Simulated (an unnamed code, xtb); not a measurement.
**C4H7+: 8 structures ranked**

8 gas-phase structures of C4H7+, from a drawn sample of its isomers (lower ones may exist). Each was relaxed with GFN2-xTB; where two conformers were screened, the lower at r2SCAN-D4/def2-SVP is listed:

A. `[CH+]1CCC1`, a singlet
B. a singlet given by its coordinates
C. `[CH2+]/C=C/C`, a singlet
D. `[CH2+]/C=C\C`, a singlet
E. `C[C+]1CC1`, a singlet
F. `C=C([CH2+])C`, a singlet
G. `C[C+]=CC`, a singlet
H. `C=[C+]CC`, a singlet

B (Å):

```xyz
11

C    -1.6935    1.0184    1.7376
C    -0.6259    0.9248    0.9089
C    -0.6205   -0.2568   -0.1805
C     0.2375   -0.4306    0.9458
H    -2.2654    0.1496    2.0396
H    -2.0224    1.9707    2.1346
H    -0.0762    1.8143    0.6276
H    -1.5422   -0.8185   -0.2544
H    -0.2337    0.1097   -1.1232
H     1.2933   -0.1991    0.8818
H    -0.0293   -1.1246    1.7316
```

Close contacts (Å): C1–C2 1.35, C2–C3 1.61, C2–C4 1.61, C3–C4 1.43, C1–H5 1.08, C1–H6 1.08, C2–H7 1.08, C3–H8 1.08, C3–H9 1.08, C4–H10 1.08, C4–H11 1.08.

Question: Make a reasoned guess at their ranking by r2SCAN-D4/def2-SVP single-point energy.

Answer: Calculated order at r2SCAN-D4/def2-SVP: C (0.0), D (3.2), B (11.2), F (13.7), G (18.4), E (22.0), A (23.3), H (24.9) kcal/mol.

Energies above the lowest of each column, in kcal/mol; the last columns are at B3LYP-D3(BJ)/def2-SVP geometries and were run for some of them only (a dash: not run or not comparable):

| structure | GFN2-xTB | HF/STO-3G | r2SCAN-D4/def2-SVP | B3LYP-D3(BJ)/def2-SVP | CCSD(T)/def2-SVP + ΔMP2/def2-TZVPP |
| --- | --- | --- | --- | --- | --- |
| C | 0.0 | 0.0 | 0.0 | 0.0 | 0.0 |
| D | 2.6 | 3.1 | 3.2 | 2.7 | 2.9 |
| B | 4.9 | 11.3 | 11.2 | 13.6 | 8.1 |
| F | 16.7 | 9.5 | 13.7 | – | – |
| G | 3.2 | 18.1 | 18.4 | – | – |
| E | 4.7 | 21.6 | 22.0 | – | – |
| A | 1.4 | 8.2 | 23.3 | – | – |
| H | 9.1 | 26.2 | 24.9 | – | – |

Every level run on C puts it lowest or level with the lowest. Some further structures that were screened fall inside this span and aren't listed. Flexible structures stand in one conformer each, not always the lowest. Frequencies (B3LYP-D3(BJ)/def2-SVP) were run for B, C, D alone. ΔMP2 is the change of the MP2 energy from the smaller to the larger basis.

Over these structures GFN2-xTB departs from r2SCAN-D4/def2-SVP by 8.3 kcal/mol on average once a common shift is removed. The r2SCAN-D4/def2-SVP energy: about 3.9 s on a shared host (unnamed code).

Hardware for the timed runs behind this: 2 threads of AMD EPYC (Zen 3). The machines were shared with other jobs. The unnamed code was a development build.
